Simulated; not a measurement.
## Molecular dynamics of AlClFH$_{3}$

input.yaml

```yaml
crystal:
  periodic: [false, false, false]
  atoms:
    - { symbol: Al, position_ang: [-0.656426, -0.090633, -0.151563] }
    - { symbol: Cl, position_ang: [1.437787, 1.0334, -0.518574] }
    - { symbol: H, position_ang: [-0.925112, -1.034154, -1.390198] }
    - { symbol: H, position_ang: [-1.644069, 0.936017, 0.531835] }
    - { symbol: H, position_ang: [1.318338, -0.01313, 0.503624] }
    - { symbol: F, position_ang: [0.469481, -0.831401, 1.024878] }
basis:
  gaussian: { orbitals: "6-31G*" }
hamiltonian:
  xc: pbe0
  dispersion: d4
md:
  timestep: 0.5
  n_steps: 200
  ensemble: nve
  temperature: 100.0
  initial_velocities: maxwell_boltzmann
  seed: 7853
```

Run as:

```bash
$ dft run input.yaml --threads 1 --pin off --max-ram 2048MiB --backend cpu --events-out ev --progress --plain --runs-dir out
```

It starts at the highest image of a converged band, a first-order saddle point between two minima.

Output, in part (one step line in 3, the closing report, with atoms numbered from 0):

```
md step     0: t =     0.00 fs  T =   100.0 K  F+E_penalty+E_count = -21875.99881839 eV  E_kin = 0.051704 eV  conserved = -21875.94711439 eV  (23 SCF iters)
md step     3: t =     1.50 fs  T =    91.6 K  F+E_penalty+E_count = -21875.99443111 eV  E_kin = 0.047339 eV  conserved = -21875.94709227 eV  (22 SCF iters)
md step     6: t =     3.00 fs  T =    72.9 K  F+E_penalty+E_count = -21875.98475084 eV  E_kin = 0.037706 eV  conserved = -21875.94704462 eV  (21 SCF iters)
md step     9: t =     4.50 fs  T =    56.2 K  F+E_penalty+E_count = -21875.97607203 eV  E_kin = 0.029053 eV  conserved = -21875.94701912 eV  (21 SCF iters)
md step    12: t =     6.00 fs  T =    48.0 K  F+E_penalty+E_count = -21875.97184299 eV  E_kin = 0.024811 eV  conserved = -21875.94703227 eV  (21 SCF iters)
md step    15: t =     7.50 fs  T =    45.5 K  F+E_penalty+E_count = -21875.97059208 eV  E_kin = 0.023541 eV  conserved = -21875.94705155 eV  (22 SCF iters)
md step    18: t =     9.00 fs  T =    44.2 K  F+E_penalty+E_count = -21875.96990195 eV  E_kin = 0.022854 eV  conserved = -21875.94704793 eV  (22 SCF iters)
md step    21: t =    10.50 fs  T =    44.7 K  F+E_penalty+E_count = -21875.97013943 eV  E_kin = 0.023106 eV  conserved = -21875.94703331 eV  (24 SCF iters)
md step    24: t =    12.00 fs  T =    50.6 K  F+E_penalty+E_count = -21875.97322229 eV  E_kin = 0.026184 eV  conserved = -21875.94703811 eV  (22 SCF iters)
md step    27: t =    13.50 fs  T =    61.5 K  F+E_penalty+E_count = -21875.97888202 eV  E_kin = 0.031814 eV  conserved = -21875.94706782 eV  (22 SCF iters)
md step    30: t =    15.00 fs  T =    71.6 K  F+E_penalty+E_count = -21875.98411794 eV  E_kin = 0.037034 eV  conserved = -21875.94708358 eV  (22 SCF iters)
md step    33: t =    16.50 fs  T =    78.5 K  F+E_penalty+E_count = -21875.98764998 eV  E_kin = 0.040587 eV  conserved = -21875.94706298 eV  (22 SCF iters)
md step    36: t =    18.00 fs  T =    87.0 K  F+E_penalty+E_count = -21875.99202264 eV  E_kin = 0.044965 eV  conserved = -21875.94705812 eV  (22 SCF iters)
md step    39: t =    19.50 fs  T =    97.6 K  F+E_penalty+E_count = -21875.99753619 eV  E_kin = 0.050441 eV  conserved = -21875.94709562 eV  (22 SCF iters)
md step    42: t =    21.00 fs  T =   101.7 K  F+E_penalty+E_count = -21875.99969389 eV  E_kin = 0.052583 eV  conserved = -21875.94711050 eV  (22 SCF iters)
md step    45: t =    22.50 fs  T =    96.0 K  F+E_penalty+E_count = -21875.99670401 eV  E_kin = 0.049629 eV  conserved = -21875.94707477 eV  (22 SCF iters)
md step    48: t =    24.00 fs  T =    89.3 K  F+E_penalty+E_count = -21875.99319346 eV  E_kin = 0.046164 eV  conserved = -21875.94702990 eV  (22 SCF iters)
md step    51: t =    25.50 fs  T =    92.7 K  F+E_penalty+E_count = -21875.99493526 eV  E_kin = 0.047905 eV  conserved = -21875.94703018 eV  (22 SCF iters)
md step    54: t =    27.00 fs  T =   105.4 K  F+E_penalty+E_count = -21876.00159198 eV  E_kin = 0.054497 eV  conserved = -21875.94709481 eV  (21 SCF iters)
md step    57: t =    28.50 fs  T =   112.4 K  F+E_penalty+E_count = -21876.00522862 eV  E_kin = 0.058091 eV  conserved = -21875.94713807 eV  (21 SCF iters)
md step    60: t =    30.00 fs  T =   106.9 K  F+E_penalty+E_count = -21876.00232204 eV  E_kin = 0.055285 eV  conserved = -21875.94703683 eV  (21 SCF iters)
md step    63: t =    31.50 fs  T =   114.1 K  F+E_penalty+E_count = -21876.00597892 eV  E_kin = 0.059011 eV  conserved = -21875.94696804 eV  (21 SCF iters)
md step    66: t =    33.00 fs  T =   147.5 K  F+E_penalty+E_count = -21876.02341058 eV  E_kin = 0.076283 eV  conserved = -21875.94712771 eV  (21 SCF iters)
md step    69: t =    34.50 fs  T =   171.3 K  F+E_penalty+E_count = -21876.03579021 eV  E_kin = 0.088577 eV  conserved = -21875.94721353 eV  (21 SCF iters)
md step    72: t =    36.00 fs  T =   164.4 K  F+E_penalty+E_count = -21876.03209311 eV  E_kin = 0.085008 eV  conserved = -21875.94708541 eV  (21 SCF iters)
md step    75: t =    37.50 fs  T =   155.6 K  F+E_penalty+E_count = -21876.02741293 eV  E_kin = 0.080445 eV  conserved = -21875.94696830 eV  (21 SCF iters)
md step    78: t =    39.00 fs  T =   173.0 K  F+E_penalty+E_count = -21876.03647483 eV  E_kin = 0.089445 eV  conserved = -21875.94702945 eV  (22 SCF iters)
md step    81: t =    40.50 fs  T =   201.6 K  F+E_penalty+E_count = -21876.05143497 eV  E_kin = 0.104238 eV  conserved = -21875.94719699 eV  (21 SCF iters)
md step    84: t =    42.00 fs  T =   202.8 K  F+E_penalty+E_count = -21876.05204757 eV  E_kin = 0.104844 eV  conserved = -21875.94720354 eV  (21 SCF iters)
md step    87: t =    43.50 fs  T =   178.4 K  F+E_penalty+E_count = -21876.03924168 eV  E_kin = 0.092246 eV  conserved = -21875.94699527 eV  (23 SCF iters)
md step    90: t =    45.00 fs  T =   175.1 K  F+E_penalty+E_count = -21876.03754455 eV  E_kin = 0.090551 eV  conserved = -21875.94699394 eV  (21 SCF iters)
md step    93: t =    46.50 fs  T =   194.4 K  F+E_penalty+E_count = -21876.04769532 eV  E_kin = 0.100532 eV  conserved = -21875.94716374 eV  (20 SCF iters)
md step    96: t =    48.00 fs  T =   198.7 K  F+E_penalty+E_count = -21876.04986579 eV  E_kin = 0.102729 eV  conserved = -21875.94713725 eV  (20 SCF iters)
md step    99: t =    49.50 fs  T =   190.6 K  F+E_penalty+E_count = -21876.04557352 eV  E_kin = 0.098554 eV  conserved = -21875.94701938 eV  (21 SCF iters)
md step   102: t =    51.00 fs  T =   197.1 K  F+E_penalty+E_count = -21876.04893365 eV  E_kin = 0.101912 eV  conserved = -21875.94702161 eV  (21 SCF iters)
md step   105: t =    52.50 fs  T =   217.4 K  F+E_penalty+E_count = -21876.05956802 eV  E_kin = 0.112417 eV  conserved = -21875.94715059 eV  (21 SCF iters)
md step   108: t =    54.00 fs  T =   222.2 K  F+E_penalty+E_count = -21876.06204826 eV  E_kin = 0.114864 eV  conserved = -21875.94718393 eV  (21 SCF iters)
md step   111: t =    55.50 fs  T =   207.9 K  F+E_penalty+E_count = -21876.05450882 eV  E_kin = 0.107514 eV  conserved = -21875.94699486 eV  (22 SCF iters)
md step   114: t =    57.00 fs  T =   216.3 K  F+E_penalty+E_count = -21876.05885231 eV  E_kin = 0.111842 eV  conserved = -21875.94701018 eV  (21 SCF iters)
md step   117: t =    58.50 fs  T =   242.4 K  F+E_penalty+E_count = -21876.07259132 eV  E_kin = 0.125349 eV  conserved = -21875.94724227 eV  (21 SCF iters)
md step   120: t =    60.00 fs  T =   235.4 K  F+E_penalty+E_count = -21876.06890740 eV  E_kin = 0.121716 eV  conserved = -21875.94719118 eV  (21 SCF iters)
md step   123: t =    61.50 fs  T =   204.0 K  F+E_penalty+E_count = -21876.05244483 eV  E_kin = 0.105459 eV  conserved = -21875.94698626 eV  (21 SCF iters)
md step   126: t =    63.00 fs  T =   195.7 K  F+E_penalty+E_count = -21876.04816336 eV  E_kin = 0.101195 eV  conserved = -21875.94696821 eV  (21 SCF iters)
md step   129: t =    64.50 fs  T =   215.0 K  F+E_penalty+E_count = -21876.05834220 eV  E_kin = 0.111181 eV  conserved = -21875.94716072 eV  (21 SCF iters)
md step   132: t =    66.00 fs  T =   218.0 K  F+E_penalty+E_count = -21876.05994902 eV  E_kin = 0.112728 eV  conserved = -21875.94722124 eV  (23 SCF iters)
md step   135: t =    67.50 fs  T =   194.7 K  F+E_penalty+E_count = -21876.04764206 eV  E_kin = 0.100646 eV  conserved = -21875.94699574 eV  (22 SCF iters)
md step   138: t =    69.00 fs  T =   192.9 K  F+E_penalty+E_count = -21876.04674479 eV  E_kin = 0.099721 eV  conserved = -21875.94702347 eV  (21 SCF iters)
md step   141: t =    70.50 fs  T =   207.9 K  F+E_penalty+E_count = -21876.05470560 eV  E_kin = 0.107494 eV  conserved = -21875.94721168 eV  (22 SCF iters)
md step   144: t =    72.00 fs  T =   199.4 K  F+E_penalty+E_count = -21876.05022021 eV  E_kin = 0.103112 eV  conserved = -21875.94710847 eV  (22 SCF iters)
md step   147: t =    73.50 fs  T =   187.2 K  F+E_penalty+E_count = -21876.04376351 eV  E_kin = 0.096790 eV  conserved = -21875.94697359 eV  (21 SCF iters)
md step   150: t =    75.00 fs  T =   201.6 K  F+E_penalty+E_count = -21876.05130362 eV  E_kin = 0.104229 eV  conserved = -21875.94707412 eV  (22 SCF iters)
md step   153: t =    76.50 fs  T =   218.3 K  F+E_penalty+E_count = -21876.06012776 eV  E_kin = 0.112864 eV  conserved = -21875.94726395 eV  (22 SCF iters)
md step   156: t =    78.00 fs  T =   196.5 K  F+E_penalty+E_count = -21876.04873332 eV  E_kin = 0.101590 eV  conserved = -21875.94714364 eV  (22 SCF iters)
md step   159: t =    79.50 fs  T =   166.7 K  F+E_penalty+E_count = -21876.03307758 eV  E_kin = 0.086169 eV  conserved = -21875.94690896 eV  (21 SCF iters)
md step   162: t =    81.00 fs  T =   177.7 K  F+E_penalty+E_count = -21876.03899061 eV  E_kin = 0.091871 eV  conserved = -21875.94711937 eV  (21 SCF iters)
md step   165: t =    82.50 fs  T =   186.5 K  F+E_penalty+E_count = -21876.04366868 eV  E_kin = 0.096413 eV  conserved = -21875.94725607 eV  (21 SCF iters)
md step   168: t =    84.00 fs  T =   159.9 K  F+E_penalty+E_count = -21876.02974162 eV  E_kin = 0.082671 eV  conserved = -21875.94707088 eV  (21 SCF iters)
md step   171: t =    85.50 fs  T =   137.5 K  F+E_penalty+E_count = -21876.01805078 eV  E_kin = 0.071083 eV  conserved = -21875.94696733 eV  (21 SCF iters)
md step   174: t =    87.00 fs  T =   143.9 K  F+E_penalty+E_count = -21876.02151407 eV  E_kin = 0.074397 eV  conserved = -21875.94711723 eV  (22 SCF iters)
md step   177: t =    88.50 fs  T =   146.9 K  F+E_penalty+E_count = -21876.02315966 eV  E_kin = 0.075942 eV  conserved = -21875.94721796 eV  (22 SCF iters)
md step   180: t =    90.00 fs  T =   128.3 K  F+E_penalty+E_count = -21876.01331833 eV  E_kin = 0.066316 eV  conserved = -21875.94700233 eV  (21 SCF iters)
md step   183: t =    91.50 fs  T =   133.4 K  F+E_penalty+E_count = -21876.01600504 eV  E_kin = 0.068993 eV  conserved = -21875.94701245 eV  (21 SCF iters)
md step   186: t =    93.00 fs  T =   158.4 K  F+E_penalty+E_count = -21876.02920000 eV  E_kin = 0.081922 eV  conserved = -21875.94727786 eV  (21 SCF iters)
md step   189: t =    94.50 fs  T =   146.6 K  F+E_penalty+E_count = -21876.02297568 eV  E_kin = 0.075801 eV  conserved = -21875.94717490 eV  (21 SCF iters)
md step   192: t =    96.00 fs  T =   117.1 K  F+E_penalty+E_count = -21876.00752310 eV  E_kin = 0.060567 eV  conserved = -21875.94695584 eV  (21 SCF iters)
md step   195: t =    97.50 fs  T =   120.1 K  F+E_penalty+E_count = -21876.00912677 eV  E_kin = 0.062106 eV  conserved = -21875.94702038 eV  (21 SCF iters)
md step   198: t =    99.00 fs  T =   140.4 K  F+E_penalty+E_count = -21876.01985041 eV  E_kin = 0.072593 eV  conserved = -21875.94725764 eV  (23 SCF iters)
md step   200: t =   100.00 fs  T =   135.7 K  F+E_penalty+E_count = -21876.01743488 eV  E_kin = 0.070171 eV  conserved = -21875.94726388 eV  (23 SCF iters)
Total energy: -21876.01746777 eV, -803.9288138432 hartree
Atom 0 at    -0.798450    -0.269954    -0.024708 Å, force     0.323176     0.140060     0.266830 eV/Å
Atom 1 at     1.659401     1.241696    -0.645575 Å, force    -0.319943     0.124914    -0.212431 eV/Å
Atom 2 at    -0.925205    -1.000831    -1.422804 Å, force    -0.047047    -0.002197    -0.039016 eV/Å
Atom 3 at    -1.671250     0.959704     0.502197 Å, force     0.051866    -0.131203    -0.091290 eV/Å
Atom 4 at     2.238041     0.476067     0.195771 Å, force     0.118233    -0.244056     0.264602 eV/Å
Atom 5 at     0.210313    -0.994379     1.101332 Å, force    -0.126285     0.112482    -0.188695 eV/Å
Dipole moment:     0.188673     0.072681    -0.051346 e Å
```

The run went to its last step. The conserved energy stayed within 0.034 meV per atom of its start (net change -0.025 meV per atom), so the integration is sound. The system heated up, since it started high on the potential surface and ran downhill. A run of 0.1 ps of so small a system gives no equilibrium averages. The orbitals stay closed-shell, which can raise the energy where a bond breaks towards radicals; this wasn't checked here.

The step under study would form Al1–F6, Cl2–H5 and break Al1–Cl2, H5–F6. These pairs go: Al1–F6 1.79 → 1.68 Å, Cl2–H5 1.47 → 1.28 Å, Al1–Cl2 2.40 → 2.95 Å, H5–F6 1.29 → 2.66 Å. In the last frame they stand as after the step (other bonds may differ from the relaxed reactants and products). It ends as AlFH2 + ClH. Pairs count as bonded within 1.25 times the sum of covalent radii (0.12 Å more for H–H).

Last frame:

```xyz
6
Properties=species:S:1:pos:R:3
Al -0.798 -0.270 -0.025
Cl 1.659 1.242 -0.646
H -0.925 -1.001 -1.423
H -1.671 0.960 0.502
H 2.238 0.476 0.196
F 0.210 -0.994 1.101
```

Time of the run: 6.9 min on 1 thread of Intel(R) Xeon(R) Platinum 8259CL CPU @ 2.50GHz (Skylake/Cascade Lake) (shared host), peak memory 0.17 GiB.
